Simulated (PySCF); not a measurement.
Level of theory: B3LYP-D3(BJ)/def2-TZVP // BP86-D3(BJ)/def2-SVP (PySCF 2.14.0). All species are isolated molecules in the gas phase. B3LYP has the VWN-RPA correlation part, as in Gaussian. 

Reference species (SMILES): `c1ccncc1` (neutral, multiplicity 1).

The dipole moment is 2.24 D and the HOMO–LUMO gap is 6.09 eV. The HOMO comes out as -7.21 eV.

Changed species: `CC#N` (free ligand CH3CN; the reference has free ligand pyridine).

Task: What does the change do to the dipole moment, HOMO–LUMO gap and HOMO?

Result: the dipole moment increases by 1.79 D, to 4.03 D; the HOMO–LUMO gap rises by 3.44 eV, to 9.53 eV; the HOMO drops by 1.91 eV, to -9.12 eV.
